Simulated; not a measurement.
The input, for the program:

```yaml
crystal:
  periodic: [false, false, false]
  atoms:
    - {symbol: Ge, position_ang: [-0.130738, 0.000000, 3.050199]}
    - {symbol: Ge, position_ang: [0.130738, 0.000000, -3.050199]}
    - {symbol: H, position_ang: [0.393381, -1.257455, 3.766972]}
    - {symbol: H, position_ang: [0.393381, 1.257455, 3.766972]}
    - {symbol: H, position_ang: [-0.393381, -1.257455, -3.766972]}
    - {symbol: H, position_ang: [-0.393381, 1.257455, -3.766972]}
basis:
  gaussian: {orbitals: def2-mTZVP}
correlation: {active_space: {ras: {orbitals: [6, 0, 50], electrons: 12, max_holes: 2, max_particles: 2}, fixed_orbitals: true}}
scf: {lower_state_search: off}
```

```sh
$ dft run in.yaml --threads 1 --pin off --events-out ev --progress --plain --max-ram 2393MiB
```

The program prints:

```
these checks for a lower state are left out or cut short: stability, starts, cluster_reference, orbital_swaps, neighbouring_geometries, increment
824 factors; integrals over basis functions are off by at most 5.5e-4 eV
mean field evaluation 1: about -113006.2587 eV, gradient 1.1e1 eV
mean field evaluation 2: about -113006.2587 eV, gradient 1.1e1 eV
mean field evaluation 4: about -113006.8277 eV, gradient 2.3e0 eV
mean field evaluation 8: about -113006.8374 eV, gradient 2.1e-3 eV
mean field -113006.83737282 eV, -4152.9246746656 hartree, gradient 1.4e-6 eV, S^2 0.000000; 0 other end points of the search recorded, 0 dependent functions left out
reference -113006.83737282 eV, -4152.9246746656 hartree; 34, 34 occupied and 50, 50 virtual orbitals, 824 factors
state -113011.46984225 eV, -4153.0949147770 hartree
Total energy: -113011.46984225 eV, -4153.0949147770 hartree
Checks for a lower state left out: stability, starts, cluster_reference, orbital_swaps, neighbouring_geometries, increment
```

Natural occupations: 1.9761 1.9761 1.9694 1.9694 1.9460 1.9451 0.0302 0.0300 0.0238 0.0238 0.0214 0.0213 0.0072 0.0070 0.0052 0.0052 0.0050 0.0047 0.0035 0.0035 0.0033 0.0033 0.0033 0.0033.

Ran on 1 thread of Arm Neoverse V1, shared host: 2.6 s wall, 0.34 GiB peak host memory.
